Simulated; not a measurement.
**A barrier at the coupled-cluster level**

Start structure (AlNH$_{4}$O, closed shell), relaxed at PBE0-D4/def2-TZVP:

```json
{"atom": "Al1", "x (Å)": "-0.2268", "y (Å)": "0.4060", "z (Å)": "0.2209"}
{"atom": "N2", "x (Å)": "0.5402", "y (Å)": "-1.1741", "z (Å)": "0.3401"}
{"atom": "H3", "x (Å)": "-0.7480", "y (Å)": "1.1517", "z (Å)": "1.5119"}
{"atom": "O4", "x (Å)": "-0.3720", "y (Å)": "1.0715", "z (Å)": "-1.3342"}
{"atom": "H5", "x (Å)": "0.6842", "y (Å)": "-1.6717", "z (Å)": "1.2028"}
{"atom": "H6", "x (Å)": "0.8947", "y (Å)": "-1.7050", "z (Å)": "-0.4384"}
{"atom": "H7", "x (Å)": "-0.7721", "y (Å)": "1.9217", "z (Å)": "-1.5032"}
```

The step: AlNH₄O ([NH2][AlH][OH]) → AlHO ([OH][Al]) + NH₃ (still joined by a long Al–N bond); bonds formed: N2–H3; bonds broken: Al1–H3; bonds weakened to dative contacts: Al1–N2. Computed with an electronic-structure code (basis: def2-TZVPP and def2-QZVPP); correlated methods freeze the cores. Extrapolation: Hartree–Fock as exp(−7.88 √X), correlation as X^−2.97. Energies below are by CCSD(T) at an estimated basis limit (MP2 extrapolated from triple and quadruple zeta, plus CCSD(T) − MP2 in triple zeta).

Question: What are the electronic barrier and the energy of the step, from the start structure to the end structure? (To be estimated.)

Answer: Computed: Barrier 289.5 kJ/mol; step energy 107.9 kJ/mol (uphill); reverse barrier, their difference, 181.6 kJ/mol. Barrier and step energy count from the start structure, the reverse barrier from the end structure.

The saddle point: One imaginary mode of 1420i cm⁻¹.
```csv
pair,start (Å),saddle (Å),end (Å)
N2–H3,2.91,1.50,1.01
Al1–N2,1.76,1.88,2.22
Al1–H3,1.58,1.71,2.81
```

Zero-point energy (harmonic, PBE0-D4): ZPE is 120.8 kJ/mol at the start and 115.0 kJ/mol at the saddle, so the barrier goes from 289.5 to 283.7 kJ/mol.

First-order rate constant out of the start structure at 498 K by transition-state theory, with harmonic vibrational free energies alone and no tunnelling: ΔA‡ = 284.7 kJ/mol, so k = (kB T/h) exp(−ΔA‡/kB T) ≈ 10^-17 s⁻¹ (an order of magnitude at best: rotation, the number of equivalent paths and anharmonicity are left out).

No T1 diagnostic of these runs exceeds 0.016. The restricted Hartree–Fock reference is unstable towards an unrestricted one at one or more of these structures. A large double-excitation amplitude points to some diradical character; no triplet was computed.

Labels in which every atom is bracketed show which atoms are joined, not bond orders.

For scale, one of the runs: CCSD(T)/def2-TZVPP, 160 basis functions, launched by `dft run in.yaml --threads 2 --pin off --events-out ev --progress --plain --max-ram 4352MiB`. Time: 18 s of wall clock on 2 CPU threads of an Arm Neoverse V2; the host was shared. Peak host memory: 1.2 GiB.
